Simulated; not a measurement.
Input (wB97X-V/def2-TZVP):

Input:
```yaml
crystal:
  periodic: [false, false, false]
  atoms:
    - {symbol: C, position_ang: [0.00476229, 0.43392420, -0.00203639]}
    - {symbol: C, position_ang: [1.18383408, -0.15360148, 0.00493325]}
    - {symbol: F, position_ang: [-1.14596015, -0.26718838, -0.00280751]}
    - {symbol: H, position_ang: [-0.17580160, 1.50100015, -0.00772733]}
    - {symbol: H, position_ang: [1.28003303, -1.23028006, 0.01036986]}
    - {symbol: H, position_ang: [2.07783169, 0.45203897, 0.00524394]}
basis:
  gaussian:
    orbitals: def2-TZVP
hamiltonian:
  xc: {name: wB97X-V}
relax: {f_tol: 0.003, max_steps: 100}
```

Output:

```
Functional definition: wB97X-V
integrals: 0.04 GiB planned
648 factors; their error is unknown
integrals: 0.07 GiB planned
180 factors; integrals over basis functions are off by at most 1.6e-6 eV
mean field: 0.39 GiB planned
mean field evaluation 1: about -4837.0807 eV, gradient 3.3e1 eV
mean field evaluation 2: about -4838.2300 eV, gradient 2.4e1 eV
mean field evaluation 4: about -4839.2683 eV, gradient 1.3e0 eV
mean field evaluation 8: about -4839.2765 eV, gradient 5.1e-2 eV
mean field evaluation 16: about -4839.2720 eV, gradient 2.2e-5 eV
mean field -4839.27198633 eV, -177.8399653212 hartree, gradient 2.2e-5 eV, S^2 0.000000; 0 other end points of the search recorded, 0 dependent functions left out
the calculation of the forces begins
reference -4839.27198494 eV, -177.8399652700 hartree; 12, 12 occupied and 99, 99 virtual orbitals, 648 factors
relax step   1: F+E_penalty+E_count = -4839.27198633 eV  Δ(F+E_penalty+E_count) = +0.000e0 eV  max|allowed force component| = 1.277e-1 eV/Å  Δτ_max = 0.0000 Å  (30 SCF iters, accepted)
these checks for a lower state are left out or cut short: starts, cluster_reference, orbital_swaps, neighbouring_geometries, increment
integrals: 0.04 GiB planned
648 factors; their error is unknown
integrals: 0.07 GiB planned
180 factors; integrals over basis functions are off by at most 1.5e-6 eV
mean field: 0.39 GiB planned
mean field -4839.27254903 eV, -177.8399860001 hartree, gradient 9.8e-6 eV, S^2 0.000000; 0 other end points of the search recorded, 0 dependent functions left out
the calculation of the forces begins
reference -4839.27254764 eV, -177.8399859489 hartree; 12, 12 occupied and 99, 99 virtual orbitals, 648 factors
relax step   2: F+E_penalty+E_count = -4839.27254903 eV  Δ(F+E_penalty+E_count) = -5.627e-4 eV  max|allowed force component| = 4.216e-2 eV/Å  Δτ_max = 0.0031 Å  (35 SCF iters, accepted)
these checks for a lower state are left out or cut short: starts, cluster_reference, orbital_swaps, neighbouring_geometries, increment
integrals: 0.04 GiB planned
648 factors; their error is unknown
integrals: 0.07 GiB planned
180 factors; integrals over basis functions are off by at most 1.5e-6 eV
mean field: 0.39 GiB planned
mean field evaluation 32: about -4839.2726 eV, gradient 9.7e-6 eV
mean field -4839.27262413 eV, -177.8399887599 hartree, gradient 9.8e-6 eV, S^2 0.000000; 0 other end points of the search recorded, 0 dependent functions left out
the calculation of the forces begins
reference -4839.27262274 eV, -177.8399887087 hartree; 12, 12 occupied and 99, 99 virtual orbitals, 648 factors
relax step   3: F+E_penalty+E_count = -4839.27262413 eV  Δ(F+E_penalty+E_count) = -7.510e-5 eV  max|allowed force component| = 1.354e-2 eV/Å  Δτ_max = 0.0017 Å  (35 SCF iters, accepted)
these checks for a lower state are left out or cut short: starts, cluster_reference, orbital_swaps, neighbouring_geometries, increment
integrals: 0.04 GiB planned
648 factors; their error is unknown
integrals: 0.07 GiB planned
180 factors; integrals over basis functions are off by at most 1.5e-6 eV
mean field: 0.39 GiB planned
mean field -4839.27262346 eV, -177.8399887353 hartree, gradient 9.8e-6 eV, S^2 0.000000; 0 other end points of the search recorded, 0 dependent functions left out
the calculation of the forces begins
reference -4839.27262207 eV, -177.8399886841 hartree; 12, 12 occupied and 99, 99 virtual orbitals, 648 factors
relax step   4: F+E_penalty+E_count = -4839.27262346 eV  Δ(F+E_penalty+E_count) = +6.697e-7 eV  max|allowed force component| = 9.666e-3 eV/Å  Δτ_max = 0.0009 Å  (36 SCF iters, rejected (line search))
these checks for a lower state are left out or cut short: starts, cluster_reference, orbital_swaps, neighbouring_geometries, increment
integrals: 0.04 GiB planned
648 factors; their error is unknown
integrals: 0.07 GiB planned
180 factors; integrals over basis functions are off by at most 1.5e-6 eV
mean field: 0.39 GiB planned
mean field -4839.27262761 eV, -177.8399888879 hartree, gradient 9.8e-6 eV, S^2 0.000000; 0 other end points of the search recorded, 0 dependent functions left out
the calculation of the forces begins
reference -4839.27262622 eV, -177.8399888367 hartree; 12, 12 occupied and 99, 99 virtual orbitals, 648 factors
relax step   5: F+E_penalty+E_count = -4839.27262761 eV  Δ(F+E_penalty+E_count) = -3.483e-6 eV  max|allowed force component| = 1.762e-3 eV/Å  Δτ_max = 0.0004 Å  (36 SCF iters, accepted)
integrals: 0.04 GiB planned
648 factors; their error is unknown
integrals: 0.07 GiB planned
180 factors; integrals over basis functions are off by at most 1.5e-6 eV
mean field: 0.39 GiB planned
mean field evaluation 64: about -4839.2771 eV, gradient 1.3e-1 eV
mean field -4839.27262761 eV, -177.8399888879 hartree, gradient 9.8e-6 eV, S^2 0.000000; 1 other end points of the search recorded, 0 dependent functions left out
the calculation of the forces begins
reference -4839.27262622 eV, -177.8399888367 hartree; 12, 12 occupied and 99, 99 virtual orbitals, 648 factors
Total energy: -4839.27262622 eV, -177.8399888367 hartree
Atom 0 at     0.004697     0.433659    -0.002035 Å, force     0.000226     0.000021     0.000001 eV/Å
Atom 1 at     1.183929    -0.153856     0.004935 Å, force     0.000860     0.000016     0.000003 eV/Å
Atom 2 at    -1.142320    -0.268772    -0.002787 Å, force    -0.000037    -0.000882     0.000004 eV/Å
Atom 3 at    -0.176898     1.503701    -0.007744 Å, force     0.000389    -0.000200     0.000002 eV/Å
Atom 4 at     1.276316    -1.233563     0.010372 Å, force    -0.001762     0.000437    -0.000008 eV/Å
Atom 5 at     2.078976     0.454724     0.005235 Å, force     0.000324     0.000608    -0.000002 eV/Å
Dipole moment:     0.237275     0.171486     0.000032 e Å
```
